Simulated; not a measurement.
Input file:

```yaml
crystal:
  periodic: [false, false, false]
  atoms:
    - {symbol: Si, position_ang: [0.000090, -0.000062, -0.043737]}
    - {symbol: H, position_ang: [1.415348, 0.014593, 0.409118]}
    - {symbol: H, position_ang: [-0.721058, 1.220018, 0.403029]}
    - {symbol: H, position_ang: [-0.696788, -1.232882, 0.406559]}
basis:
  gaussian: {orbitals: cc-pVDZ}
magnetization: {spin_polarized: true, initial_magnetization: 3}
correlation: {method: ccsdt, electrons: outside_noble_gas}
accuracy: high
output: {forces: true}
```

```sh
$ dft run in.yaml --threads 1 --pin off --events-out ev --progress --plain --max-ram 2393MiB
```

Output:

```
698 factors; integrals over basis functions are off by at most 3.1e-9 eV
mean field evaluation 1: about -7897.9596 eV, gradient 8.5e0 eV
mean field evaluation 2: about -7897.9710 eV, gradient 8.5e0 eV
mean field evaluation 4: about -7899.1760 eV, gradient 1.9e0 eV
mean field evaluation 8: about -7899.7054 eV, gradient 5.3e-1 eV
mean field evaluation 16: about -7899.7617 eV, gradient 3.3e-8 eV
mean field evaluation 32: about -7899.4921 eV, gradient 2.0e-1 eV
mean field evaluation 64: about -7899.7617 eV, gradient 2.3e-8 eV
mean field evaluation 96: about -7899.4809 eV, gradient 1.3e-1 eV
mean field evaluation 128: about -7899.4953 eV, gradient 1.5e-6 eV
mean field evaluation 160: about -7899.0842 eV, gradient 3.7e0 eV
...
cycle  55  -3.16555166 eV  change  -3.1e-10 eV  update   1.3e-9
cycle  56  -3.16555166 eV  change   -1.2e-9 eV  update   1.1e-9
cycle  57  -3.16555166 eV  change   6.6e-12 eV  update  9.6e-10
cycle  58  -3.16555166 eV  change   3.4e-10 eV  update  8.9e-10
cycle  59  -3.16555166 eV  change   3.9e-10 eV  update  8.3e-10
cycle  60  -3.16555166 eV  change  -1.6e-10 eV  update  8.0e-10
cycle  61  -3.16555166 eV  change  -3.7e-10 eV  update  7.8e-10
cycle  62  -3.16555166 eV  change  -5.9e-10 eV  update  7.6e-10
cycle  63  -3.16555166 eV  change  -5.9e-10 eV  update  7.4e-10
cycle  64  -3.16555166 eV  change  -7.9e-10 eV  update  7.0e-10
the calculation of the forces begins
WARN: the results are in doubt because the forces break the atoms' symmetry
Total energy: -7902.92729983 eV, -290.4272214721 hartree
Atom 0 at     0.000090    -0.000062    -0.043737 Å, force     2.847824    -4.816653    -2.420858 eV/Å
Atom 1 at     1.415348     0.014593     0.409118 Å, force     1.224525    -0.128352     0.221829 eV/Å
Atom 2 at    -0.721058     1.220018     0.403029 Å, force    -3.593172     6.079768     1.979243 eV/Å
Atom 3 at    -0.696788    -1.232882     0.406559 Å, force    -0.479177    -1.134763     0.219786 eV/Å
Dipole moment:    -0.060124     0.101648     0.076278 e Å
In doubt: the forces break the atoms' symmetry
```

Ran on 1 thread of Arm Neoverse V1, shared host: 39 s wall, 0.25 GiB peak host memory.
